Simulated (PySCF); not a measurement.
Gas-phase reaction: 4 Al(CH₃)₂OH ⇌ 4 AlH₃ + C₂H₅OH + 3 O + 2 C₃H₅ (allyl)

Energies from PySCF, thermal terms from the rigid-rotor harmonic-oscillator model, ideal gas at 1 bar. S°(298 K) at PBE0/def2-TZVP differs from the NASA 1993 table for C₂H₅OH (-11 J/mol/K), C₃H₅ (allyl) (-17 J/mol/K); whether the harmonic model or the table's entry is off was not settled. † marks an energy on the PBE0/def2-TZVP geometry and frequencies; other levels use their own. Open shells (unrestricted): O (multiplicity 3, electronic degeneracy 9), C₃H₅ (allyl) (multiplicity 2); the rest are closed-shell singlets. Spin-orbit splitting is ignored; it lowers the true energy and changes the entropy of O. No R ln 2 is added for the mirror-image form of C₂H₅OH. Methyl groups turn as free rotors in Al(CH₃)₂OH. Al(CH₃)₂OH, AlH₃: computed as isolated molecules; such fragments, hydroxides, amides, oligomers or adducts are transient or little studied in the gas. The harmonic model lacks anharmonicity and excited electronic states, which grow with temperature; levels with a mode under 35 cm⁻¹ are left out. Internal rotation in C₂H₅OH is treated as a harmonic vibration of one conformer, which makes the entropy rough.

```tsv
level	ΔE electronic, kJ	ΔH°(298 K), kJ	ΔS°(298 K), J/K	ΔG°(1800 K), kJ
M06-2X/def2-TZVP†	3054	2935	719	1637
PBE0/def2-QZVP†	2934	2816	719	1518
PBE0/def2-SVP†	2859	2741	719	1443
PBE0/def2-TZVP	2904	2786	719	1488
ωB97M-V/def2-TZVP†	2959	2841	719	1543
```
ΔH° is lowest at PBE0/def2-SVP† and highest at M06-2X/def2-TZVP†. No reference value is set beside these.
